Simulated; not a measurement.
# Polycrystal shear modulus of zinc-blende AlSb at several levels of theory

No measured value is used here.

| level (code) | value (GPa) | cell (Å³/atom) |
|---|---|---|
| LDA | 30.2 | 28.47 |
| PBE | 29.0 | 30.15 |
| PBEsol+SOC | 28.9 | 29.18 |
| PBE-D3(BJ) | 29.4 | 29.06 |
| r²SCAN | 32.5 | 29.46 |
| B3LYP (VWN-RPA form) | 33.4 | 30.36 |
| HSE06 | 32.8 | 29.35 |
| LC-ωPBE | 38.2 | 28.18 |
| PBE0 | 33.1 | 29.30 |
| r²SCANh | 33.5 | 29.27 |
| Hartree–Fock | 41.9 | 30.44 |

PBE-D3(BJ): the dispersion coefficients are held fixed in the derivatives. Each level is taken at its own relaxed cell. Cutoffs and k meshes differ between the levels. The program's density-functional and Hartree–Fock values are scalar-relativistic unless marked +SOC, with PAW data made under PBE.

The program is a code for electronic structure.
